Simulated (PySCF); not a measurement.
A mixed set of molecules. The calculation used TDDFT B3LYP/def2-SVPD, vertical, gas phase, core orbitals frozen in the response (PySCF). Geometries: GFN2-xTB; one conformer of each isolated species. Triplets are in the Tamm–Dancoff approximation.

**Question.** Rank by computed lowest triplet energy, lowest first.
A. `[CH]F` [singlet]
B. `C(N[SiH2]N)C(F)F`
C. `C1CO[SiH2]OC1`
D. `C=C(F)[SiH2]N`

**Answer.** A (0.54 eV), D (4.26 eV), B (6.01 eV), C (6.63 eV).

```
        SMILES  T1 (eV)  S1 (eV)  HOMO (eV)  gap (eV)  f (S1)    S1 mainly
         [CH]F     0.54     2.09      -6.96      3.79   0.005   H→L (100%)
 C=C(F)[SiH2]N     4.26     5.95      -7.45      6.86   0.013  H-1→L (87%)
N[SiH2]NCC(F)F     6.01     6.26      -7.01      7.11   0.005  H→L+1 (96%)
 C1CO[SiH2]OC1     6.63     6.82      -7.56      7.76   0.029    H→L (95%)
```

H and L stand for HOMO and LUMO.

- `[CH]F`: Löwdin shares by element: HOMO carbon 65%, fluorine 21%, hydrogen 14%; LUMO carbon 67%, fluorine 23%, hydrogen 10%.
- `C=C(F)[SiH2]N`: Löwdin shares by element: HOMO carbon 63%, fluorine 13%, silicon 6% (atoms not listed hold the other 18%); LUMO carbon 56%, silicon 15%, fluorine 6% (atoms not listed hold the other 23%).
- `N[SiH2]NCC(F)F`: Löwdin shares by element: HOMO nitrogen 55% or more, carbon 16%, silicon 10% (atoms not listed hold the other 20%); LUMO silicon 33%, hydrogen 28% or more, nitrogen 15% or more (atoms not listed hold the other 24%).
- `C1CO[SiH2]OC1`: Löwdin shares by element: HOMO oxygen 44%, silicon 13%, hydrogen 11% or more (atoms not listed hold the other 32%); LUMO carbon 30%, silicon 21% (atoms not listed hold the other 49%).

Timing: 4 timed runs behind this (TDDFT B3LYP/def2-SVPD; inputs of 3 to 15 atoms) took 1 to 29 s of wall time each, on one thread of Arm Neoverse V2 (where recorded). Some hosts were shared with other jobs, which can slow a run.
